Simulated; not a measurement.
# CH2NO (SMILES C=N[O]): where methods fail along a bond

CH2NO: 5 atoms, total charge 0, spin state doublet. SMILES: `C=N[O]`. The shape is that of a GFN2-xTB optimisation.

| atom | x (Å) | y (Å) | z (Å) |
| --- | --- | --- | --- |
| C | -0.3604 | 0.2930 | -0.1573 |
| N | 0.6520 | -0.1498 | 0.4254 |
| O | 1.3198 | -1.1547 | 0.5485 |
| H | -0.9733 | -0.3077 | -0.8261 |
| H | -0.6382 | 1.3191 | 0.0096 |

The C1–H5 distance is scanned; the parts on either side stay rigid. Basis STO-3G, 3 core orbitals frozen in the correlated methods. FCI is exact within this basis and core. Energies in eV from each method's value at 1.076 Å; open shells run as named. The shape above is that at 1.076 Å.

At 2.69 Å, estimate the order of these methods by their error in the energy rise against FCI, smallest first.
A. UBCCD(T)
B. UCCSDT
C. UMP2

B (0.08 eV), A (0.15 eV), C (0.42 eV).

| distance (Å) | UMP2 | UBCCD(T) | UCCSDT | FCI |
| --- | --- | --- | --- | --- |
| 1.076 | 0.00 | 0.00 | 0.00 | 0.00 |
| 1.345 | 0.89 | 0.74 | 0.74 | 0.74 |
| 1.614 | 2.94 | 2.27 | 2.27 | 2.26 |
| 2.152 | 4.82 | 4.44 | 4.41 | 4.35 |
| 2.690 | 5.04 | 4.77 | 4.70 | 4.62 |

Timing: 120 timed runs behind this (inputs of 5 atoms) took 0.1 s to 2.2 min of wall time each (median 1.6 s), on one thread of Arm Neoverse V2. Launch command of the longest: `dft run input.yaml --threads 1 --pin off --max-ram 2610MiB --events-out events.jsonl --progress --plain --runs-dir runs`. The hosts were shared, so the times are rough. The program was a development build.
